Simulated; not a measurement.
Born–Oppenheimer molecular dynamics of BH₄NO (7 atoms, charge 0, multiplicity 1). It starts from a relaxed structure.

Level of theory: RKS revPBE/def2-SVP.

| Item | Value |
| --- | --- |
| ensemble | NVE (velocity Verlet) |
| time step | 1 fs |
| steps asked | 150 |
| starting velocities drawn for | 50 K |
| seed | 934851 |

First frame:

```xyz
7
Properties=species:S:1:pos:R:3
B 0.056 0.066 0.007
O -0.008 -0.532 1.256
H -0.887 -0.420 1.653
N 1.267 0.002 -0.720
H 2.102 -0.467 -0.367
H 1.379 0.421 -1.640
H -0.904 0.647 -0.482
```

Question: What does the run give?

Answer: All steps were run.

- steps done: 150
- time covered: 150 fs
- mean temperature over the second half: 25 K
- spread of the potential energy over the second half: 1.0 meV per atom
- mean potential energy of the second half above the start: 2.4 meV per atom

The conserved energy stayed within 0.11 meV per atom of its start (net change 0.047 meV per atom), so the integration is sound. Over the second half the temperature averaged 0.50 of the 50 K drawn at the start: a run that starts near a minimum puts about half its kinetic energy into the potential. A run of 0.15 ps of so small a system gives no equilibrium averages.

Question: What happens to the structure?

Answer: The same pairs are bonded in the first frame and the last. Pairs count as bonded within 1.25 times the sum of covalent radii (0.12 Å more for H–H). Another seed would give other details.

Question: How do temperature and energy run in time?

Answer: 
```json
{"time (fs)": "0", "T (K)": "50", "potential energy less start (eV)": "0.000", "conserved less start (meV/atom)": "0.00"}
{"time (fs)": "7", "T (K)": "12", "potential energy less start (eV)": "0.026", "conserved less start (meV/atom)": "0.10"}
{"time (fs)": "14", "T (K)": "25", "potential energy less start (eV)": "0.017", "conserved less start (meV/atom)": "0.04"}
{"time (fs)": "21", "T (K)": "31", "potential energy less start (eV)": "0.013", "conserved less start (meV/atom)": "0.04"}
{"time (fs)": "28", "T (K)": "10", "potential energy less start (eV)": "0.026", "conserved less start (meV/atom)": "0.09"}
{"time (fs)": "35", "T (K)": "35", "potential energy less start (eV)": "0.010", "conserved less start (meV/atom)": "0.04"}
{"time (fs)": "42", "T (K)": "25", "potential energy less start (eV)": "0.017", "conserved less start (meV/atom)": "0.06"}
{"time (fs)": "49", "T (K)": "26", "potential energy less start (eV)": "0.016", "conserved less start (meV/atom)": "0.06"}
{"time (fs)": "56", "T (K)": "26", "potential energy less start (eV)": "0.016", "conserved less start (meV/atom)": "0.05"}
{"time (fs)": "63", "T (K)": "23", "potential energy less start (eV)": "0.018", "conserved less start (meV/atom)": "0.05"}
{"time (fs)": "70", "T (K)": "23", "potential energy less start (eV)": "0.018", "conserved less start (meV/atom)": "0.06"}
{"time (fs)": "77", "T (K)": "19", "potential energy less start (eV)": "0.020", "conserved less start (meV/atom)": "0.05"}
{"time (fs)": "84", "T (K)": "40", "potential energy less start (eV)": "0.007", "conserved less start (meV/atom)": "0.05"}
{"time (fs)": "91", "T (K)": "17", "potential energy less start (eV)": "0.022", "conserved less start (meV/atom)": "0.07"}
{"time (fs)": "98", "T (K)": "26", "potential energy less start (eV)": "0.016", "conserved less start (meV/atom)": "0.05"}
{"time (fs)": "105", "T (K)": "33", "potential energy less start (eV)": "0.011", "conserved less start (meV/atom)": "0.05"}
{"time (fs)": "112", "T (K)": "7", "potential energy less start (eV)": "0.029", "conserved less start (meV/atom)": "0.07"}
{"time (fs)": "119", "T (K)": "38", "potential energy less start (eV)": "0.008", "conserved less start (meV/atom)": "0.05"}
{"time (fs)": "126", "T (K)": "24", "potential energy less start (eV)": "0.017", "conserved less start (meV/atom)": "0.05"}
{"time (fs)": "133", "T (K)": "17", "potential energy less start (eV)": "0.022", "conserved less start (meV/atom)": "0.08"}
{"time (fs)": "140", "T (K)": "41", "potential energy less start (eV)": "0.006", "conserved less start (meV/atom)": "0.03"}
{"time (fs)": "147", "T (K)": "12", "potential energy less start (eV)": "0.025", "conserved less start (meV/atom)": "0.07"}
```

Run time: 87 s on 1 thread of Intel(R) Xeon(R) 6975P-C (Granite Rapids), on a shared host, peak memory 0.12 GiB.
